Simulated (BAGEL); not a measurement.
# One shape, several levels: doublet C3H7N+

We compute a comparison of 3 runs (UHF/3-21G, ROHF/6-31G*, ROHF/cc-pVDZ) of doublet C3H7N+. 

The calculation is run with BAGEL 1.2.2.

**1. The system as given**

C3H7N+: 11 atoms, total charge +1, spin state doublet. SMILES of the parent species: `CN1CC1`. The shape is that of a GFN2-xTB optimisation. That shape belongs to the parent species and isn't relaxed for this state.

Bond lengths: C1–N2 1.441 Å, N2–C3 1.440 Å, N2–C4 1.440 Å, C3–C4 1.479 Å, C1–H5 1.090 Å, C1–H6 1.090 Å, C1–H7 1.100 Å, C3–H8 1.081 Å, C3–H9 1.086 Å, C4–H10 1.081 Å, C4–H11 1.086 Å. Some angles: C1–N2–C3 117.9°, C1–N2–C4 117.9°, C3–N2–C4 61.8°, N2–C3–C4 59.1°, N2–C4–C3 59.1°, N2–C1–H5 108.6°, N2–C1–H6 108.6°, N2–C1–H7 113.3°, N2–C3–H8 115.5°, N2–C3–H9 118.8°.

**2. A single-point energy at UHF/3-21G (density fitting with qzvpp-jkfit) (run 1)**

Input file calc.json:

```json
{ "bagel": [

{
  "title": "molecule",
  "basis": "3-21g",
  "df_basis": "qzvpp-jkfit",
  "angstrom": true,
  "geometry": [
    { "atom": "C", "xyz": [      -0.724910,       1.113150,      -0.409340 ] },
    { "atom": "N", "xyz": [      -0.597410,      -0.289110,      -0.105270 ] },
    { "atom": "C", "xyz": [       0.269670,      -0.667800,       0.979860 ] },
    { "atom": "C", "xyz": [       0.648070,      -0.937150,      -0.423990 ] },
    { "atom": "H", "xyz": [      -1.044080,       1.216840,      -1.446560 ] },
    { "atom": "H", "xyz": [      -1.491830,       1.540600,       0.236700 ] },
    { "atom": "H", "xyz": [       0.209890,       1.675610,      -0.268860 ] },
    { "atom": "H", "xyz": [      -0.089640,      -1.475440,       1.601730 ] },
    { "atom": "H", "xyz": [       0.809210,       0.109130,       1.512890 ] },
    { "atom": "H", "xyz": [       0.562600,      -1.939820,      -0.818680 ] },
    { "atom": "H", "xyz": [       1.448440,      -0.346020,      -0.858480 ] }
  ]
},

{ "title": "uhf", "charge": 1, "nopen": 1 },

{ "title": "print", "file": "orbitals.molden", "orbitals": true }

]}
```

Started as:

```console
$ BAGEL_NUM_THREADS=1 BAGEL calc.json > calc.out
```

Output:

```text
* using 1 threads per process

  ===============================================================
  ===============================================================

  *** Geometry ***

  { "atom" : "C", "xyz" : [     -1.369881,      2.103549,     -0.773540 ] },
  { "atom" : "N", "xyz" : [     -1.128941,     -0.546339,     -0.198931 ] },
  { "atom" : "C", "xyz" : [      0.509602,     -1.261959,      1.851667 ] },
  { "atom" : "C", "xyz" : [      1.224675,     -1.770957,     -0.801225 ] },
  { "atom" : "H", "xyz" : [     -1.973025,      2.299494,     -2.733602 ] },
  { "atom" : "H", "xyz" : [     -2.819150,      2.911312,      0.447298 ] },
  { "atom" : "H", "xyz" : [      0.396635,      3.166444,     -0.508072 ] },
  { "atom" : "H", "xyz" : [     -0.169395,     -2.788178,      3.026831 ] },
  { "atom" : "H", "xyz" : [      1.529185,      0.206226,      2.858948 ] },
  { "atom" : "H", "xyz" : [      1.063160,     -3.665729,     -1.547081 ] },
  { "atom" : "H", "xyz" : [      2.737155,     -0.653883,     -1.622292 ] },

  Number of auxiliary basis functions:      428

  Since a DF basis is specified, we compute 2- and 3-index integrals:
    o Being stored without compression. Storage requirement is 0.009 GB

  Number of basis functions:       50
  Number of electrons      :       32

    * METHOD: MOLECULE                             0.35

  *** Open-shell HF ***

  === Nuclear Repulsion ===
   127.8828406248

      * DIIS with orbital gradients will be used.

  === UHF iteration (3-21g) ===
      0       -170.71952159          0.02946803           0.08
      1       -170.79246439          0.00946714           0.11
      2       -170.80373609          0.00435180           0.09
      3       -170.80796136          0.00243216           0.09
      4       -170.80992655          0.00114961           0.08
      5       -170.81069602          0.00051139           0.09
      6       -170.81086726          0.00033655           0.09
      7       -170.81094331          0.00016178           0.10
      8       -170.81096855          0.00004245           0.10
      9       -170.81096984          0.00001589           0.09
     10       -170.81097002          0.00000678           0.07
     11       -170.81097007          0.00000266           0.08
     12       -170.81097008          0.00000138           0.09
     13       -170.81097008          0.00000095           0.09
     14       -170.81097008          0.00000050           0.08
     15       -170.81097008          0.00000023           0.09
     16       -170.81097008          0.00000010           0.10
     17       -170.81097008          0.00000005           0.09
     18       -170.81097008          0.00000002           0.10
     19       -170.81097008          0.00000001           0.12
    * SCF iteration converged.

    * S^2 (UHF) is 0.7610

    * Permanent dipole moment:
           (   -0.307372,    -0.068869,    -0.069188) a.u.

    * METHOD: UHF                                  2.03

    * METHOD: PRINT                                0.01

  ===============================================================
```

Wall time 2.9 s (1 thread of Intel Xeon at 2.50GHz (Skylake/Cascade Lake), shared host).

**3. The energy at ROHF/6-31G(d) (density fitting with qzvpp-jkfit, spherical functions) (run 2)**

Input file hf.json:

```json
{ "bagel": [

{
  "title": "molecule",
  "basis": "6-31gs.json",
  "df_basis": "qzvpp-jkfit",
  "angstrom": true,
  "geometry": [
    { "atom": "C", "xyz": [      -0.724910,       1.113150,      -0.409340 ] },
    { "atom": "N", "xyz": [      -0.597410,      -0.289110,      -0.105270 ] },
    { "atom": "C", "xyz": [       0.269670,      -0.667800,       0.979860 ] },
    { "atom": "C", "xyz": [       0.648070,      -0.937150,      -0.423990 ] },
    { "atom": "H", "xyz": [      -1.044080,       1.216840,      -1.446560 ] },
    { "atom": "H", "xyz": [      -1.491830,       1.540600,       0.236700 ] },
    { "atom": "H", "xyz": [       0.209890,       1.675610,      -0.268860 ] },
    { "atom": "H", "xyz": [      -0.089640,      -1.475440,       1.601730 ] },
    { "atom": "H", "xyz": [       0.809210,       0.109130,       1.512890 ] },
    { "atom": "H", "xyz": [       0.562600,      -1.939820,      -0.818680 ] },
    { "atom": "H", "xyz": [       1.448440,      -0.346020,      -0.858480 ] }
  ]
},

{ "title": "rohf", "charge": 1, "nopen": 1 },

{ "title": "print", "file": "orbitals.molden", "orbitals": true }

]}
```

The basis set 6-31G* is read from a file made from the Basis Set Exchange's data (not shown).

Started as:

```console
$ BAGEL_NUM_THREADS=1 BAGEL hf.json > hf.out
```

Output:

```text
* using 1 threads per process

  ===============================================================
  ===============================================================

  *** Geometry ***

  { "atom" : "C", "xyz" : [     -1.369881,      2.103549,     -0.773540 ] },
  { "atom" : "N", "xyz" : [     -1.128941,     -0.546339,     -0.198931 ] },
  { "atom" : "C", "xyz" : [      0.509602,     -1.261959,      1.851667 ] },
  { "atom" : "C", "xyz" : [      1.224675,     -1.770957,     -0.801225 ] },
  { "atom" : "H", "xyz" : [     -1.973025,      2.299494,     -2.733602 ] },
  { "atom" : "H", "xyz" : [     -2.819150,      2.911312,      0.447298 ] },
  { "atom" : "H", "xyz" : [      0.396635,      3.166444,     -0.508072 ] },
  { "atom" : "H", "xyz" : [     -0.169395,     -2.788178,      3.026831 ] },
  { "atom" : "H", "xyz" : [      1.529185,      0.206226,      2.858948 ] },
  { "atom" : "H", "xyz" : [      1.063160,     -3.665729,     -1.547081 ] },
  { "atom" : "H", "xyz" : [      2.737155,     -0.653883,     -1.622292 ] },

  Number of auxiliary basis functions:      428

  Since a DF basis is specified, we compute 2- and 3-index integrals:
    o Being stored without compression. Storage requirement is 0.017 GB

  Number of basis functions:       70
  Number of electrons      :       32

    * METHOD: MOLECULE                             0.47

  *** Open-shell HF ***

  === Nuclear Repulsion ===
   127.8828406248

      * DIIS with orbital gradients will be used.

  === ROHF iteration (6-31gs.json) ===
      0       -171.66908080          0.02770627           0.14
      1       -171.75229196          0.01027700           0.13
      2       -171.76583471          0.00555444           0.14
      3       -171.77079701          0.00289516           0.15
      4       -171.77411333          0.00137090           0.18
      5       -171.77579080          0.00059625           0.17
      6       -171.77642975          0.00031931           0.14
      7       -171.77659960          0.00017173           0.15
      8       -171.77663377          0.00005279           0.17
      9       -171.77666160          0.00002301           0.15
     10       -171.77667477          0.00001090           0.14
     11       -171.77666982          0.00000203           0.14
     12       -171.77667083          0.00000062           0.14
     13       -171.77667063          0.00000027           0.17
     14       -171.77667064          0.00000015           0.15
     15       -171.77667065          0.00000006           0.15
     16       -171.77667067          0.00000002           0.14
     17       -171.77667068          0.00000001           0.16
     18       -171.77667068          0.00000001           0.18
    * SCF iteration converged.

    * S^2 (ROHF) is 0.7500

    * Permanent dipole moment:
           (   -0.259791,    -0.013753,    -0.067045) a.u.

    * METHOD: ROHF                                 3.19

    * METHOD: PRINT                                0.01

  ===============================================================
```

It took 4.2 s on 1 thread of Intel Xeon at 2.50GHz (Skylake/Cascade Lake), shared host.

**4. A single-point energy at ROHF/cc-pVDZ (density fitting with qzvpp-jkfit) (run 3)**

Input file hf.json:

```json
{ "bagel" : [

{
  "title" : "molecule",
  "basis" : "cc-pvdz.json",
  "df_basis" : "qzvpp-jkfit",
  "angstrom" : "true",
  "geometry" : [
    { "atom" : "C", "xyz" : [   -0.724910,    1.113150,   -0.409340 ] },
    { "atom" : "N", "xyz" : [   -0.597410,   -0.289110,   -0.105270 ] },
    { "atom" : "C", "xyz" : [    0.269670,   -0.667800,    0.979860 ] },
    { "atom" : "C", "xyz" : [    0.648070,   -0.937150,   -0.423990 ] },
    { "atom" : "H", "xyz" : [   -1.044080,    1.216840,   -1.446560 ] },
    { "atom" : "H", "xyz" : [   -1.491830,    1.540600,    0.236700 ] },
    { "atom" : "H", "xyz" : [    0.209890,    1.675610,   -0.268860 ] },
    { "atom" : "H", "xyz" : [   -0.089640,   -1.475440,    1.601730 ] },
    { "atom" : "H", "xyz" : [    0.809210,    0.109130,    1.512890 ] },
    { "atom" : "H", "xyz" : [    0.562600,   -1.939820,   -0.818680 ] },
    { "atom" : "H", "xyz" : [    1.448440,   -0.346020,   -0.858480 ] }
  ]
},
{
  "title" : "rohf",
  "charge" : 1,
  "nopen" : 1
},
{
  "title" : "print",
  "file" : "orbitals.molden",
  "orbitals" : "true"
}

]}
```

The basis set cc-pVDZ is read from a file made from the Basis Set Exchange's data (not shown).

Started as:

```console
$ BAGEL_NUM_THREADS=1 BAGEL hf.json > hf.out
```

Output:

```text
* using 1 threads per process

  ===============================================================
  ===============================================================

  *** Geometry ***

  { "atom" : "C", "xyz" : [     -1.369881,      2.103549,     -0.773540 ] },
  { "atom" : "N", "xyz" : [     -1.128941,     -0.546339,     -0.198931 ] },
  { "atom" : "C", "xyz" : [      0.509602,     -1.261959,      1.851667 ] },
  { "atom" : "C", "xyz" : [      1.224675,     -1.770957,     -0.801225 ] },
  { "atom" : "H", "xyz" : [     -1.973025,      2.299494,     -2.733602 ] },
  { "atom" : "H", "xyz" : [     -2.819150,      2.911312,      0.447298 ] },
  { "atom" : "H", "xyz" : [      0.396635,      3.166444,     -0.508072 ] },
  { "atom" : "H", "xyz" : [     -0.169395,     -2.788178,      3.026831 ] },
  { "atom" : "H", "xyz" : [      1.529185,      0.206226,      2.858948 ] },
  { "atom" : "H", "xyz" : [      1.063160,     -3.665729,     -1.547081 ] },
  { "atom" : "H", "xyz" : [      2.737155,     -0.653883,     -1.622292 ] },

  Number of auxiliary basis functions:      428

  Since a DF basis is specified, we compute 2- and 3-index integrals:
    o Being stored without compression. Storage requirement is 0.028 GB

  Number of basis functions:       91
  Number of electrons      :       32

    * METHOD: MOLECULE                             0.56

  *** Open-shell HF ***

  === Nuclear Repulsion ===
   127.8828406248

      * DIIS with orbital gradients will be used.

  === ROHF iteration (cc-pvdz.json) ===
      0       -171.66725131          0.02054804           0.24
      1       -171.76920218          0.00680680           0.24
      2       -171.78257747          0.00305294           0.21
      3       -171.78694739          0.00169763           0.19
      4       -171.78901998          0.00089325           0.20
      5       -171.78998312          0.00050836           0.21
      6       -171.79040758          0.00023450           0.18
      7       -171.79057145          0.00014327           0.18
      8       -171.79060939          0.00004314           0.17
      9       -171.79064018          0.00001764           0.19
     10       -171.79064727          0.00000845           0.24
     11       -171.79064554          0.00000234           0.23
     12       -171.79064603          0.00000111           0.21
     13       -171.79064614          0.00000034           0.21
     14       -171.79064644          0.00000011           0.24
     15       -171.79064651          0.00000004           0.21
     16       -171.79064654          0.00000001           0.24
     17       -171.79064654          0.00000001           0.22
    * SCF iteration converged.

    * S^2 (ROHF) is 0.7500

    * Permanent dipole moment:
           (   -0.230821,    -0.027380,    -0.056638) a.u.

    * METHOD: ROHF                                 4.11

    * METHOD: PRINT                                0.02

  ===============================================================
```

Wall time 5.4 s (1 thread of Intel Xeon at 2.50GHz (Skylake/Cascade Lake), shared host).

**5. Overview of the runs**

| run | level | energy (Eh) | ⟨S²⟩ | wall time |
| --- | --- | --- | --- | --- |
| 1 | UHF/3-21G (density fitting with qzvpp-jkfit) | -170.810970 | 0.761 | 2.9 s |
| 2 | ROHF/6-31G* (density fitting with qzvpp-jkfit, spherical functions) | -171.776671 | 0.750 | 4.2 s |
| 3 | ROHF/cc-pVDZ (density fitting with qzvpp-jkfit) | -171.790647 | 0.750 | 5.4 s |

**6. Summary of results**

| quantity | value |
| --- | --- |
| run 3: total energy | -171.79065 Eh |
| run 3: ⟨S²⟩ | 0.750 |

**Reading.** Over the runs the total energy spans 26.658 eV. All runs together took 13 s, the longest 5.4 s.
